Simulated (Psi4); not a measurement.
**BH3Cl− (SMILES [H][B-]([H])([H])Cl) at M06-2X/cc-pVTZ**

What is the vertical ionisation energy of BH3Cl− at M06-2X/cc-pVTZ? 

Program for the calculation: Psi4 1.11.

2 further runs of the same task are left out: 2 set aside as unsound or not needed.

**1. The structure to begin with**

BH3Cl−: 5 atoms, total charge -1, spin state singlet. As SMILES, `[H][B-]([H])([H])Cl`. The shape is that of a GFN2-xTB optimisation.

Bond lengths: B1–Cl2 1.875 Å, B1–H3 1.207 Å, B1–H4 1.208 Å, B1–H5 1.207 Å. Angles: Cl2–B1–H3 106.7°, Cl2–B1–H4 106.7°, Cl2–B1–H5 106.7°, H3–B1–H4 112.1°, H3–B1–H5 112.2°, H4–B1–H5 112.1°.

**2. Energy and forces at M06-2X/cc-pVTZ**

Input file job.json:

```json
{
  "schema_name": "qcschema_input",
  "schema_version": 1,
  "molecule": {
    "schema_name": "qcschema_molecule",
    "schema_version": 2,
    "symbols": ["B", "Cl", "H", "H", "H"],
    "geometry": [-0.00241885, 0.00308025, -0.31560316, 0.02570028, -0.03994881, 3.2263861, 2.17753141, 0.02150508, -0.98689057, -1.10858893, 1.90049756, -0.93919388, -1.09222391, -1.88515299, -0.98469849],
    "molecular_charge": -1,
    "molecular_multiplicity": 1,
    "fix_symmetry": "c1",
    "fix_com": true,
    "fix_orientation": true
  },
  "driver": "gradient",
  "model": {
    "method": "m06-2x",
    "basis": "cc-pVTZ"
  },
  "keywords": {
    "puream": true,
    "e_convergence": 1e-09,
    "d_convergence": 1e-08,
    "scf_type": "pk",
    "dft_radial_points": 99,
    "dft_spherical_points": 590,
    "scf_properties": ["QUADRUPOLE", "LOWDIN_CHARGES", "WIBERG_LOWDIN_INDICES"]
  }
}
```

On the command line:

```sh
$ psi4 --qcschema job.json -n 1 --memory 1600MB
```

stdout:

```text
[...]
  Running in c1 symmetry.
[...]
  Nuclear repulsion =   42.139721504774755
[...]
  Multiplicity = 1
[...]
  Nalpha       = 13
  Nbeta        = 13
[...]
    Number of basis functions: 106
[...]
   @RKS iter   1:  -486.76958306889793   -3.82092e-01   4.64243e-03 DIIS/ADIIS
[...]
   @RKS iter  10:  -486.92098748777806   -4.26326e-12   1.91617e-09 DIIS
[...]
    Orbital Energies [Eh]
    ---------------------
    Doubly Occupied:
       1A   -102.409029     2A     -9.549718     3A     -7.270074
       4A     -7.267531     5A     -7.267531     6A     -6.786084
       7A     -0.667383     8A     -0.356235     9A     -0.196858
      10A     -0.196721    11A     -0.181808    12A     -0.108222
      13A     -0.108114
[...]
  @RKS Final Energy:  -486.92098748777806
   => Energetics <=
    Nuclear Repulsion Energy =             42.1397215047747551
    One-Electron Energy =                -760.4771582159007721
    Two-Electron Energy =                 247.3969027462428016
    DFT Exchange-Correlation Energy =     -15.9804535228948676
    Empirical Dispersion Energy =           0.0000000000000000
    VV10 Nonlocal Energy =                  0.0000000000000000
    Total Energy =                       -486.9209874877780635
[...]
 Multipole Moments:
 ------------------------------------------------------------------------------------
     Multipole            Electronic (a.u.)      Nuclear  (a.u.)        Total (a.u.)
 ------------------------------------------------------------------------------------
 L = 1.  Multiply by 2.5417464519 to convert [e a0] to [Debye]
 Dipole X            :         -0.4093842            0.4015291           -0.0078551
 Dipole Y            :          0.6387117           -0.6268789            0.0118328
 Dipole Z            :        -51.3842887           50.3597650           -1.0245237
 Magnitude           :                                                    1.0246222
 L = 2.  Multiply by 1.3450342976 to convert [e a0^2] to [Debye ang]
 Quadrupole XX       :        -26.6953023            7.1748234          -19.5204790
 Quadrupole XY       :          0.0209541           -0.0185245            0.0024296
[...]
  -Total Gradient:
     Atom            X                  Y                   Z
    ------   -----------------  -----------------  -----------------
       1        0.000238896595    -0.000636617910     0.013024120394
       2       -0.000179649429     0.000298718340    -0.024432019023
       3       -0.003347642634    -0.000029072512     0.003886866547
       4        0.001542622336    -0.002604368200     0.003665448889
       5        0.001746755106     0.002975003032     0.003901217277
[...]
```

The result, in JSON:

```text
{
 "driver": "gradient",
 "model": {
  "method": "m06-2x",
  "basis": "cc-pVTZ"
 },
 "success": true,
 "return_result": [0.00023889659543821002, -0.0006366179102057204, 0.013024120394439606, -0.00017964942897929413, 0.00029871834014426454, -0.024432019023450588, -0.0033476426342477286, -2.9072512265471574e-05, 0.003886866546823603, 0.0015426223362592743, -0.0026043682000878032, 0.0036654488886627493, 0.001746755106370533, 0.002975003032439104, 0.0039012172766916056],
 "properties": {
  "calcinfo_nbasis": 106,
  "calcinfo_nmo": 106,
  "calcinfo_nalpha": 13,
  "calcinfo_nbeta": 13,
  "calcinfo_natom": 5,
  "nuclear_repulsion_energy": 42.139721504774755,
  "return_energy": -486.92098748777806,
  "return_gradient": [0.00023889659543821002, -0.0006366179102057204, 0.013024120394439606, -0.00017964942897929413, 0.00029871834014426454, -0.024432019023450588, -0.0033476426342477286, -2.9072512265471574e-05, 0.003886866546823603, 0.0015426223362592743, -0.0026043682000878032, 0.0036654488886627493, 0.001746755106370533, 0.002975003032439104, 0.0039012172766916056],
  "scf_one_electron_energy": -760.4771582159008,
  "scf_two_electron_energy": 247.3969027462428,
  "scf_xc_energy": -15.980453522894868,
  "scf_dipole_moment": [-0.007855086568978042, 0.011832839331113343, -1.0245237263393747],
  "scf_total_energy": -486.92098748777806,
  "scf_total_gradient": [0.00023889659543821002, -0.0006366179102057204, 0.013024120394439606, -0.00017964942897929413, 0.00029871834014426454, -0.024432019023450588, -0.0033476426342477286, -2.9072512265471574e-05, 0.003886866546823603, 0.0015426223362592743, -0.0026043682000878032, 0.0036654488886627493, 0.001746755106370533, 0.002975003032439104, 0.0039012172766916056],
  "scf_iterations": 10
 }
}
```

It took 51 s on 1 thread of Intel Xeon 6975P-C (Granite Rapids), shared host; peak memory 0.84 GiB.

**3. Doublet neutral BH3Cl at the same level**

Input file calc.py:

```python
import psi4

psi4.set_memory(1600000000)
psi4.set_num_threads(1)
psi4.core.set_output_file('output.dat', False)

molecule = psi4.geometry("""
0 2
B     -0.001280     0.001630    -0.167010
Cl     0.013600    -0.021140     1.707330
H      1.152300     0.011380    -0.522240
H     -0.586640     1.005700    -0.497000
H     -0.577980    -0.997580    -0.521080
symmetry c1
no_reorient
no_com
""")

psi4.set_options({
    'basis': 'cc-pVTZ',
    'reference': 'uks',
    'puream': True,
    'e_convergence': 1e-09,
    'd_convergence': 1e-08,
    'scf_type': 'pk',
    'dft_radial_points': 99,
    'dft_spherical_points': 590,
    'maxiter': 200,
})

E, wfn = psi4.gradient("M06-2X", return_wfn=True)
print('gradient / Eh bohr^-1')
print(E.np.round(6))
print(f'energy = {wfn.energy():.10f} Eh')
for k, v in sorted(psi4.core.scalar_variables().items()):
    print(f'{k:45s} {v:18.10f}')
```

On the command line:

```sh
$ python calc.py
```

output.dat:

```text
[...]
  Running in c1 symmetry.
[...]
  Nuclear repulsion =   42.139721438069571
[...]
  Multiplicity = 2
[...]
  Nalpha       = 13
  Nbeta        = 12
[...]
    Number of basis functions: 106
[...]
   @UKS iter   1:  -486.65487627667875   -2.67385e-01   3.92076e-03 DIIS/ADIIS
[...]
   @UKS iter  24:  -486.76305799828589   -2.20666e-10   7.79133e-09 DIIS
[...]
   @S^2 Observed:                7.560362744E-01
[...]
    Orbital Energies [Eh]
    ---------------------
    Alpha Occupied:
       1A   -102.725563     2A     -9.860093     3A     -7.588151
       4A     -7.578481     5A     -7.575721     6A     -7.053430
       7A     -0.965588     8A     -0.633634     9A     -0.490870
      10A     -0.463069    11A     -0.458511    12A     -0.403628
      13A     -0.373055
    Alpha Virtual:
      14A      0.077015    15A      0.128555    16A      0.141327
      17A      0.142095    18A      0.190625    19A      0.198142
      20A      0.203312    21A      0.270356    22A      0.331190
      23A      0.344729    24A      0.375990    25A      0.381597
[...]
  @UKS Final Energy:  -486.76305799828589
   => Energetics <=
    Nuclear Repulsion Energy =             42.1397214380695715
    One-Electron Energy =                -753.2891510118151928
    Two-Electron Energy =                 240.2057216161832116
    DFT Exchange-Correlation Energy =     -15.8193500407235081
    Empirical Dispersion Energy =           0.0000000000000000
    VV10 Nonlocal Energy =                  0.0000000000000000
    Total Energy =                       -486.7630579982858876
[...]
 Multipole Moments:
 ------------------------------------------------------------------------------------
     Multipole            Electronic (a.u.)      Nuclear  (a.u.)        Total (a.u.)
 ------------------------------------------------------------------------------------
 L = 1.  Multiply by 2.5417464519 to convert [e a0] to [Debye]
 Dipole X            :         -0.4920715            0.4015290           -0.0905424
 Dipole Y            :          0.7976610           -0.6268788            0.1707821
 Dipole Z            :        -50.2485791           50.3597651            0.1111860
 Magnitude           :                                                    0.2229950
[...]
  -Total Gradient:
     Atom            X                  Y                   Z
    ------   -----------------  -----------------  -----------------
       1       -0.023291042717     0.043438548759    -0.021629278227
       2        0.002667179448    -0.004956075063     0.018519646048
       3        0.000460240533    -0.015719943729    -0.000316299344
       4        0.007610004834    -0.014325386144     0.003939803593
       5        0.012556054919    -0.008432951027    -0.000477624012
[...]
```

Standard output:

```text
gradient / Eh bohr^-1
[[-0.023291  0.043439 -0.021629]
 [ 0.002667 -0.004956  0.01852 ]
 [ 0.00046  -0.01572  -0.000316]
 [ 0.00761  -0.014325  0.00394 ]
 [ 0.012556 -0.008433 -0.000478]]
energy = -486.7630579983 Eh
CURRENT ENERGY                                   -486.7630579983
CURRENT REFERENCE ENERGY                         -486.7630579983
DD SOLVATION ENERGY                                 0.0000000000
DFT FUNCTIONAL TOTAL ENERGY                      -486.7630579983
DFT TOTAL ENERGY                                 -486.7630579983
DFT VV10 ENERGY                                     0.0000000000
DFT XC ENERGY                                     -15.8193500407
GRID ELECTRONS ALPHA                               12.9999999565
GRID ELECTRONS BETA                                11.9999999758
GRID ELECTRONS TOTAL                               24.9999999323
NUCLEAR REPULSION ENERGY                           42.1397214381
ONE-ELECTRON ENERGY                              -753.2891510118
PCM POLARIZATION ENERGY                             0.0000000000
PE ENERGY                                           0.0000000000
SCF ITERATION ENERGY                             -486.7630579983
SCF ITERATIONS                                     24.0000000000
SCF TOTAL ENERGY                                 -486.7630579983
TWO-ELECTRON ENERGY                               240.2057216162
XC GRID RADIAL POINTS                              99.0000000000
XC GRID SPHERICAL POINTS                          590.0000000000
XC GRID TOTAL POINTS                           278599.0000000000
```

Wall time 1.8 min (1 thread of Intel Xeon 6975P-C (Granite Rapids), shared host); peak memory 0.84 GiB.

**4. Summary of results**

At M06-2X/cc-pVTZ:

| quantity | value |
| --- | --- |
| singlet BH3Cl−: total energy | -486.92099 Eh |
| singlet BH3Cl−: HOMO energy | -2.94 eV |
| singlet BH3Cl−: LUMO energy | 7.84 eV |
| singlet BH3Cl−: HOMO–LUMO gap (to an unbound level, set by the basis) | 10.78 eV |
| singlet BH3Cl−: largest force on an atom | 1.256 eV/Å |
| doublet neutral BH3Cl: total energy | -486.76306 Eh |
| doublet neutral BH3Cl: dipole moment | 0.57 D |
| doublet neutral BH3Cl: HOMO energy (highest over α and β) | -9.72 eV |
| doublet neutral BH3Cl: LUMO energy (lowest over α and β) | -5.72 eV |
| doublet neutral BH3Cl: ⟨S²⟩ | 0.756 |
| doublet neutral BH3Cl: largest force on an atom | 2.768 eV/Å |
| vertical detachment energy (to the doublet neutral) | 4.297 eV |

In words: Removing an electron at fixed nuclei costs 4.30 eV (99 kcal/mol). The largest force (singlet BH3Cl−) is 1.26 eV/Å: the shape isn't a stationary point for this species at this level. The negative HOMO energy of the first species, 2.94 eV, lies 1.36 eV below that difference.
